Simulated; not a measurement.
# 1T (CdI2-type) HfSe2

The numbers are results of revPBE (PAW), not measurements.

Numerical settings: plane-wave cutoff 520 eV, 12×12×6 k mesh (along the axes of the cell as run), Fermi–Dirac smearing 0.01 eV, scalar-relativistic PAW data made under PBE.

Cell (relaxed at this level):

```cif
data_HfSe2
_chemical_formula_sum 'Hf1 Se2'
_space_group_name_H-M_alt 'P-3m1'
_space_group_IT_number 164
_space_group_name_Hall '-P 3 2"'
_cell_length_a 3.80350
_cell_length_b 3.80350
_cell_length_c 8.92092
_cell_angle_alpha 90.000
_cell_angle_beta 90.000
_cell_angle_gamma 120.000
loop_
_atom_site_label
_atom_site_type_symbol
_atom_site_symmetry_multiplicity
_atom_site_Wyckoff_symbol
_atom_site_fract_x
_atom_site_fract_y
_atom_site_fract_z
_atom_site_occupancy
Hf1 Hf 1 a 0.00000 0.00000 0.00000 1
Se1 Se 2 d 0.33333 0.66667 0.17674 1
```

```yaml
band_gap: 0.73 eV
smallest_direct_gap_on_the_k_points_sampled: 1.56 eV
```

Note: for a layered or molecular solid the relaxed cell lies over 5 % above the published volume, where the minimum can be shallow; the cell comes from a level without a dispersion term, which matters for the spacing of layers, chains or molecules.

Spin–orbit coupling is not included.

Computed values are for the static lattice.
